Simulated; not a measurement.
in.yaml

```yaml
crystal:
  periodic: [false, false, false]
  atoms:
    - {symbol: F, position_ang: [0.000000, 0.000000, 1.733100]}
    - {symbol: Mg, position_ang: [0.000000, 0.000000, -0.022700]}
    - {symbol: H, position_ang: [0.000000, 0.000000, -1.710400]}
basis:
  gaussian: {orbitals: STO-3G}
magnetization: {spin_polarized: false}
correlation: {method: mp2, frozen_orbitals: {F: 20}}
output: {forces: true}
```

```sh
$ dft run in.yaml --threads 1 --pin off --events-out ev --progress --plain --max-ram 2393MiB
```

**Question.** One thing in this input was set wrong on purpose, beside settings that are merely unusual. What is the gravest fault, and what does the program do?

**Answer.** Wrong frozen-orbital counts. How the run ends: refused.
```
Error: "frozen_orbitals" has no count for Mg
```

Cost: the MP2/STO-3G run behind this (3 atoms in its input) lasted 0.06 s of wall time on one thread of Arm Neoverse N1. The host was shared, and the program was a development build.
